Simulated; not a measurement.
## Pa, body-centred tetragonal: geometry optimisation

Level of theory: DFT, BLYP, plane waves (420 eV) with PAW, scalar-relativistic. The PAW files were generated under PBE, with cores re-solved for the functional.

k-point mesh 12×12×11, Fermi-Dirac smearing 0.1 eV, no spin polarisation. The volume is held at 106.0 % of the element's usual volume; shape and atoms relax.

Starting structure:

```
Pa
1.0
    -2.00094    2.00094    1.65072
     2.00094   -2.00094    1.65072
     2.00094    2.00094   -1.65072
Pa
1
Cartesian
  0.0000 0.0000 0.0000
```

Question: What cell and pressure does it end with?

Answer: C2/m (spin ignored) with a = 4.028 Å, c = 3.259 Å (c/a = 0.809), at 2.0 GPa.

Question: How much energy does the relaxation gain?

Answer: 2.8 meV per atom.

Path of the relaxation (the plane waves are chosen anew near the end, which can shift the energy a little):

```csv
step,E − E(final) (meV/atom),V (Å³/atom),P (GPa),max force (eV/Å)
0,2.78,26.436,1.99,0.000
1,0.41,26.436,2.04,0.000
2,-0.01,26.436,2.02,0.000
3,0.00,26.436,2.02,0.000
```

The k-point mesh keeps fewer symmetry operations than the starting structure has, so the cell can leave it.

The BLYP relaxation behind this took 9.2 s of wall time on 4 threads (processor not recorded). The program was a development build.
